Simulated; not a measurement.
# Relaxing Zr3Re

Computed with an electronic-structure code, DFT PBE, scalar-relativistic, plane waves, PAW. Cutoff 420 eV, Γ-centred k mesh, Gaussian smearing, no spin polarisation in the final step.

Zr3Re was placed on the Cu3Au (L1_2) structure type (Pm-3m, No. 221), with Re in place of Au, Zr in place of Cu, at a guessed volume.

```
CELL_PARAMETERS angstrom
3.95073 0.00000 0.00000
0.00000 3.95073 0.00000
0.00000 0.00000 3.95073
ATOMIC_POSITIONS crystal
Zr 0.00000 0.50000 0.50000
Zr 0.50000 0.00000 0.50000
Zr 0.50000 0.50000 0.00000
Re 0.00000 0.00000 0.00000
```

Cell and atoms relax at zero pressure; the relaxation can't lower the symmetry of the start. After a coarse first stage the cell is made exact in the group found at 0.06 Å.

Energies over the elements count from the elements' standard structures at the same level, with no empirical corrections.

Task: What does it relax into?

Result: It keeps Pm-3m (No. 221). The result has the Cu3Au (L1_2) structure. Conventional cell: a = 4.339 Å. Zr is coordinated by 4 Re at 3.07 Å and 8 Zr at 3.07 Å; around Re lie 12 Zr at 3.07 Å.

```
Zr Re
1.0
     4.33925    0.00000    0.00000
     0.00000    4.33925    0.00000
     0.00000    0.00000    4.33925
Zr Re
3 1
Direct
  0.00000 0.50000 0.50000
  0.50000 0.00000 0.50000
  0.50000 0.50000 0.00000
  0.00000 0.00000 0.00000
```

Task: What are its volume, energy, density and gap?

Result: The volume per atom is 20.43 Å³. The density is 9.35 g/cm³. The energy over the elements is 0.16 eV/atom and the gap on the 12×12×12 mesh is 0 eV (a metal).

The final run used a 12×12×12 mesh on its 4-atom cell and 0.10 eV smearing. For metals, differences of a few meV/atom aren't resolved. Spin–orbit coupling is left out. A structure relaxed within its symmetry needn't be a true minimum. The steps took of the order of 29 core-seconds in all.

Cost: 3 runs of about 0.48 core-minutes in all, on Intel Xeon 6975P-C (Granite Rapids) (shared hosts).